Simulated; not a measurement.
A run for the program: R-B97M-V/def2-TZVPPD on NH3 (SMILES N). Files ending in .json are basis or fitting sets from the Basis Set Exchange.

Input:
```yaml
crystal:
  periodic: [false, false, false]
  atoms:
    - {symbol: N, position_ang: [-0.55828529, -0.35339303, 2.63477106]}
    - {symbol: H, position_ang: [-1.26796975, 0.29335435, 2.96136072]}
    - {symbol: H, position_ang: [0.07593080, -0.54127538, 3.40358370]}
    - {symbol: H, position_ang: [-1.01519725, -1.22291573, 2.38227348]}
basis:
  gaussian:
    orbitals: def2-TZVPPD.json
hamiltonian:
  xc: {name: B97M-V}
scf: {lower_state_search: off}
```

It printed:

```
WARN dft: RAYON_NUM_THREADS=1 ignored (pool sized by the plan → 1); use --threads N
Functional definition: B97M-V
these checks for a lower state are left out or cut short: stability, starts, cluster_reference, orbital_swaps, neighbouring_geometries, increment
integrals: 0.01 GiB planned
356 factors; their error is unknown
mean field: 0.18 GiB planned
mean field evaluation 1: about -1533.1933 eV, gradient 5.7e1 eV
mean field evaluation 2: about -1520.0768 eV, gradient 8.9e1 eV
mean field evaluation 4: about -1539.4331 eV, gradient 8.8e-1 eV
mean field evaluation 8: about -1539.4271 eV, gradient 2.8e-1 eV
mean field evaluation 16: about -1539.4272 eV, gradient 9.9e-6 eV
mean field -1539.42716950 eV, -56.5729050178 hartree, gradient 9.9e-6 eV, S^2 0.000000; 0 other end points of the search recorded, 0 dependent functions left out
reference -1539.42720929 eV, -56.5729064802 hartree; 5, 5 occupied and 83, 83 virtual orbitals, 356 factors
Total energy: -1539.42720929 eV, -56.5729064802 hartree
Checks for a lower state left out: stability, starts, cluster_reference, orbital_swaps, neighbouring_geometries, increment
```

The run converged.

Cost: about 1.0 core-seconds (a rough figure).
